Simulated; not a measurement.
The B1–H2 bond of BH is stretched (multiplicity 1).


Frozen-core correlation.

The values were computed with an electronic-structure code.

FIC-MRCISD+Q on CASSCF(4,5)/cc-pVTZ, total energies (hartree):

```json
[
 {"R (Å)": "1.233", "CASSCF": "-25.185528", "MRCISD": "-25.229742", "weight c² of the reference": "0.97700"},
 {"R (Å)": "2.158", "CASSCF": "-25.111495", "MRCISD": "-25.148784", "weight c² of the reference": "0.97439"},
 {"R (Å)": "4.932", "CASSCF": "-25.062354", "MRCISD": "-25.098086", "weight c² of the reference": "0.97279"}
]
```

Problem. Add the Davidson correction (E_MRCISD − E_CASSCF)(1 − c²)/c² and give the energies above the first point at the three levels.

Solution. 
Corrections (hartree): -0.001041, -0.000980, -0.000999. Above the first point (kcal/mol):
- R = 2.158 Å: CASSCF 46.5, MRCISD 50.8, with the correction 50.8
- R = 4.932 Å: CASSCF 77.3, MRCISD 82.6, with the correction 82.6
